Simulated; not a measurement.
Job for the program: R-r2SCAN/def2-TZVPPD on CH2O (SMILES C=O) with ghost functions. Files ending in .json are basis or fitting sets from the Basis Set Exchange.

Input:
```yaml
crystal:
  periodic: [false, false, false]
  atoms:
    - {symbol: C, position_ang: [0.44806166, -0.36434719, 3.84108980]}
    - {symbol: O, position_ang: [-0.47937629, -0.67452895, 3.14584957]}
    - {symbol: H, position_ang: [0.44247858, -0.54008709, 4.93317442]}
    - {symbol: H, position_ang: [1.35544732, 0.11273602, 3.42521397]}
basis:
  gaussian:
    orbitals: def2-TZVPPD.json
    ghost_atoms:
      - {symbol: Si, position_ang: [0.02589752, 0.24184204, 0.17650129]}
      - {symbol: H, position_ang: [1.29876743, -0.01850004, 0.88781787]}
      - {symbol: H, position_ang: [0.35531773, 0.70756122, -1.19357250]}
      - {symbol: H, position_ang: [-0.72857558, 1.30836259, 0.86869554]}
      - {symbol: H, position_ang: [-0.77654015, -0.99446017, 0.08273770]}
hamiltonian:
  xc: {name: r2SCAN}
scf: {lower_state_search: off}
```

The head of its log:

```
WARN dft: RAYON_NUM_THREADS=1 ignored (pool sized by the plan → 1); use --threads N
Functional definition: r2SCAN
these checks for a lower state are left out or cut short: stability, starts, cluster_reference, orbital_swaps, neighbouring_geometries, increment
integrals: 0.12 GiB planned
986 factors; their error is unknown
mean field: 0.93 GiB planned
mean field evaluation 1: about -3112.0060 eV, gradient 4.3e1 eV
mean field evaluation 2: about -3102.9227 eV, gradient 8.1e1 eV
```

**Question.** Give the final energy of this run.

**Answer.** -114.4871 hartree.
